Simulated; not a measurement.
The input, for the program:

```yaml
crystal:
  periodic: [false, false, false]
  atoms:
    - {symbol: B, position_ang: [0.000000, -0.112268, 0.068255]}
    - {symbol: H, position_ang: [0.000000, 0.807367, -1.877350]}
    - {symbol: H, position_ang: [0.000000, 0.396805, 1.145263]}
basis:
  gaussian: {orbitals: aug-cc-pVDZ}
magnetization: {spin_polarized: true, initial_magnetization: 1}
hamiltonian: {xc: {name: PBE}}
correlation: {method: ccsdt_q, electrons: valence}
output: {forces: true}
```

```sh
$ dft run in.yaml --threads 1 --pin off --events-out ev --progress --plain --max-ram 2393MiB
```

(1) Roughly how long does this take on 1 thread of Arm Neoverse V2, shared host, and how much host memory?

```
669 factors; integrals over basis functions are off by at most 2.3e-7 eV
mean field evaluation 1: about -700.7143 eV, gradient 7.5e0 eV
mean field evaluation 2: about -700.7113 eV, gradient 7.5e0 eV
mean field evaluation 4: about -700.8959 eV, gradient 5.4e0 eV
mean field evaluation 8: about -701.3011 eV, gradient 7.8e-2 eV
mean field evaluation 16: about -701.3018 eV, gradient 1.8e-5 eV
mean field evaluation 32: about -701.1043 eV, gradient 3.6e0 eV
mean field -701.30175362 eV, -25.7723640860 hartree, gradient 2.4e-6 eV, S^2 0.776422; 7 other end points of the search recorded, 0 dependent functions left out
1 core orbitals not correlated: weight in the atoms' cores, before any rotation towards them, 1.000 or more for the frozen orbitals, at most 0.000 for the correlated occupied ones
reference -697.24230026 eV, -25.6231819266 hartree; 3, 2 occupied and 37, 38 virtual orbitals, 669 factors
second order -2.17305506 eV of doubles, -0.21308392 eV of singles
cycle   1  -2.81065343 eV  change   -4.2e-1 eV  update   7.1e-2
cycle   2  -3.13770696 eV  change   -3.3e-1 eV  update   3.9e-2
cycle   3  -3.18000374 eV  change   -4.2e-2 eV  update   1.9e-2
cycle   4  -3.20546292 eV  change   -2.5e-2 eV  update   1.2e-2
cycle   5  -3.21608970 eV  change   -1.1e-2 eV  update   6.3e-3
cycle   6  -3.21814493 eV  change   -2.1e-3 eV  update   3.1e-3
cycle   7  -3.21954391 eV  change   -1.4e-3 eV  update   1.7e-3
cycle   8  -3.22086250 eV  change   -1.3e-3 eV  update   8.5e-4
cycle   9  -3.22025212 eV  change    6.1e-4 eV  update   5.4e-4
cycle  10  -3.22034123 eV  change   -8.9e-5 eV  update   3.4e-4
cycle  11  -3.22047107 eV  change   -1.3e-4 eV  update   2.3e-4
cycle  12  -3.22058447 eV  change   -1.1e-4 eV  update   1.4e-4
cycle  13  -3.22054337 eV  change    4.1e-5 eV  update   9.3e-5
cycle  14  -3.22047385 eV  change    7.0e-5 eV  update   4.2e-5
cycle  15  -3.22047226 eV  change    1.6e-6 eV  update   2.0e-5
cycle  16  -3.22048473 eV  change   -1.2e-5 eV  update   1.0e-5
cycle  17  -3.22048572 eV  change   -9.9e-7 eV  update   5.5e-6
cycle  18  -3.22047959 eV  change    6.1e-6 eV  update   3.6e-6
cycle  19  -3.22047545 eV  change    4.1e-6 eV  update   2.0e-6
cycle  20  -3.22047368 eV  change    1.8e-6 eV  update   1.1e-6
cycle  21  -3.22047411 eV  change   -4.3e-7 eV  update   6.4e-7
cycle  22  -3.22047422 eV  change   -1.1e-7 eV  update   4.2e-7
perturbative correction -0.00281522 eV, -0.0001034574 hartree
the calculation of the forces begins
Total energy: -700.46558969 eV, -25.7416356286 hartree
Atom 0 at     0.000000    -0.112268     0.068255 Å, force     0.000000     0.297907    -2.668684 eV/Å
Atom 1 at     0.000000     0.807367    -1.877350 Å, force    -0.000000    -0.846235     2.139597 eV/Å
Atom 2 at     0.000000     0.396805     1.145263 Å, force    -0.000000     0.548328     0.529088 eV/Å
Dipole moment:     0.000000     0.010424     0.283195 e Å
```

Forces (eV/Å):
```
B    0.000  0.298 -2.669
H    0.000 -0.846  2.140
H    0.000  0.548  0.529
```

## Answers

(1) 38 s wall and 0.8 GiB.
